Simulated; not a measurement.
Total energies of C5H12N, a doped cluster cut from the lattice of diamond (N on a surface site) from the program at PBE-D4/def2-TZVP, gas phase (1 Eh = 27.2114 eV = 2625.5 kJ/mol). The reference geometry is relaxed at r2SCAN-D4/def2-SVP.

```xyz
18

C    -1.198    0.271   -0.709
C     0.049   -0.726    1.358
C     0.887    1.750   -0.615
C     0.062    0.814   -1.427
N     1.402   -0.963    0.864
C    -0.987   -0.908    0.246
H    -1.930   -0.045   -1.473
H    -1.677    1.103   -0.159
H    -0.231   -1.382    2.212
H    -0.002    0.311    1.738
H     1.780    1.399   -0.096
H     0.535    2.772   -0.434
H     0.677   -0.040   -1.759
H    -0.285    1.336   -2.339
H     1.505   -1.949    0.616
H     2.083   -0.790    1.604
H    -0.710   -1.808   -0.336
H    -1.961   -1.145    0.710
```

```csv
state,geometry,energy (Eh)
charge 0 doublet,reference,-252.18883
charge 1 singlet,reference,-251.91392
charge 1 singlet,relaxed at r2SCAN-D4/def2-SVP,-252.03654
free C atom (triplet),–,-37.79597
free N atom (quartet),–,-54.53214
free H atom (doublet),–,-0.49962
```

Other spin states of the ions weren't run at this level and may lie lower.

Work out the vertical ionisation energy to the singlet.

E(charge 1 singlet) − E(charge 0 doublet) = -251.91392 − (-252.18883) = 0.27491 Eh = 7.48 eV. For comparison, −ε of the highest occupied level of the spin that leaves is 4.18 eV at this level, 3.30 eV less.

How much does the charge 1 singlet relax, and what is the adiabatic ionisation energy?

Relaxation: -251.91392 − (-252.03654) = 0.12262 Eh = 3.34 eV. Adiabatic ionisation energy: 0.15229 Eh = 4.14 eV, without zero-point energy. Bonds change on the way (0 lost, 1 formed), so the relaxed form is another species. 

What is the binding energy per atom against free atoms?

Atoms: 5 × (-37.79597) + 1 × (-54.53214) + 12 × (-0.49962) = -249.50743 Eh. Binding: -249.50743 − (-252.18883) = 2.68140 Eh = 72.96 eV, or 4.05 eV for each of 18 atoms (no zero-point energy, no counterpoise term).

Cost: 3 timed runs behind this (PBE-D4/def2-TZVP single point; inputs of 18 atoms) took 1.9 to 2.7 s of wall time each, on 4 threads of Intel Xeon 6975P-C. Launch command: `dft run in.yaml --threads 4 --pin off --events-out ev --progress --plain --max-ram 8704MiB`. The hosts were shared with other jobs. The program was a development build.
